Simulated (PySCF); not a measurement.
Identify the unknown among the candidates.

All candidates are C4H5ClO.

| technique | computed result |
| --- | --- |
| Polarisability | 63.0 au [B3LYP/def2-SVPD] |
| UV, strongest line | among the 8 lowest singlet transitions: S4 at 7.04 eV (176 nm, f = 0.209) [TDDFT B3LYP/def2-SVPD] |
| Dipole | 3.58 D [B3LYP/def2-SVPD] |
| Triplet | lowest triplet excitation (Tamm–Dancoff): 4.64 eV [TDA B3LYP/def2-SVPD] |
| Rotational structure | rotational constants A, B, C: 4.468, 2.518, 1.840 GHz [GFN2-xTB] |
| UV, first state | lowest singlet excitation: 5.13 eV (242 nm, f = 0.000) [TDDFT B3LYP/def2-SVPD] |

The electronic properties come from PySCF, for the isolated species, density fitting. Levels stand in brackets. Geometry: GFN2-xTB, one conformer, isolated molecule.

Question: Which candidate is it?
A. `C=CCC(=O)Cl`
B. `C=C(C)C(=O)Cl`
C. `O=C(Cl)C1CC1`

Answer: C. It is `O=C(Cl)C1CC1`. Numbering: `[O:1]=[C:2]([Cl:3])[CH:4]1[CH2:5][CH2:6]1`. Its formula, C4H5ClO, gives 2 degrees of unsaturation: 1 ring and 1 π bond in the structure found. S1 is mainly HOMO→LUMO (weight 0.97); the largest Löwdin shares of the orbital it empties are 0.52 on the carbonyl oxygen, 0.27 on the chlorine bonded to C, 0.06 on the acyl halide carbon and 0.05 on the sp3 carbon next to a carbonyl, of the orbital it fills 0.39 on the acyl halide carbon, 0.31 on the carbonyl oxygen and 0.10 on the chlorine bonded to C. The optimised geometry has point group Cs and is an asymmetric top.

The others, at the same levels:
- `C=CCC(=O)Cl` fails: its computed static isotropic polarisability is 67.2 au (against 63.0 au), rotational constant A is 7.405 GHz (against 4.468 GHz) and smallest rotational constant is 1.270 GHz (against 1.840 GHz).
- `C=C(C)C(=O)Cl` fails: its computed lowest singlet excitation is 4.28 eV (290 nm, f = 0.000) (against 5.13 eV), lowest triplet excitation (Tamm–Dancoff) is 3.42 eV (against 4.64 eV) and static isotropic polarisability is 67.0 au (against 63.0 au).

Each candidate is one conformer, not necessarily the lowest. Dipoles, sizes and rotational constants follow the conformer. The torsions of the flexible species, by atom-mapped SMILES:
- `[O:1]=[C:2]([Cl:3])[CH:4]1[CH2:5][CH2:6]1`: O1–C2–C4–C5 145°
- `[CH2:1]=[CH:2][CH2:3][C:4](=[O:5])[Cl:6]`: C1–C2–C3–C4 -129°, C2–C3–C4–O5 -8°
- `[CH2:1]=[C:2]([CH3:3])[C:4](=[O:5])[Cl:6]`: C1–C2–C4–O5 -2°

Cost: 3 timed runs behind this (TDDFT B3LYP/def2-SVPD; inputs of 11 atoms) took 17 to 40 s of wall time each, on one thread of Arm Neoverse N1 or Arm Neoverse V2 (where recorded). Some hosts were shared with other jobs.
